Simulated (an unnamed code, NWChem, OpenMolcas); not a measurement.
Abstraction of F: MgHF + C2H3F2 → MgH + C2H3F3

Species: MgHF `[F][MgH]`, singlet; C2H3F2 `[CH2]C(F)F`, doublet; MgH, doublet; C2H3F3 (1,1,2-trifluoroethane) `FCC(F)F`, singlet. A radical takes F: the energy is the difference in strength between the Mg–F bond broken and the C–F bond made.

Shapes, held fixed at every level: PBE0-D4/def2-TZVP. Flexible molecules stand in one conformer, not always the lowest. Programs: unnamed code, NWChem 7.3.0, OpenMolcas 26.06. A level may come from different programs for different species; with the same settings they agree closely. The zero-point and thermal change to 298 K, harmonic and unscaled (PBE0-D4/def2-TZVP), is +10.4 kJ/mol.

```tsv
level	kind	ΔH(298 K) (kJ/mol)	less CCSD(T)/def2-TZVPP
MP2/def2-SVP	perturbation theory	+128.1	+3.3
SPW92/def2-TZVPP	LDA	+82.1	-42.7
PBE0/def2-SVP	global hybrid	+112.9	-11.9
BHLYP-D4/def2-TZVPP	global hybrid	+130.9	+6.1
r2SCAN0-D4/def2-TZVPP	global hybrid	+132.8	+8.0
B2PLYP/def2-TZVPP	double hybrid	+133.3	+8.5
CCSD/def2-TZVPP	coupled cluster or CI	+128.6	+3.8
CCSD(T)/def2-TZVPP	coupled cluster or CI	+124.8	0.0
```

The highest level, CCSD(T)/def2-TZVPP, gives ΔH(298 K) = +124.8 kJ/mol; the levels span +82.1 to +133.3. The column of differences is taken from that level and isn't an error. No measured value is set beside it here. Open shells run unrestricted. Outer-core shells of Mg are correlated, in sets that cover them unevenly.
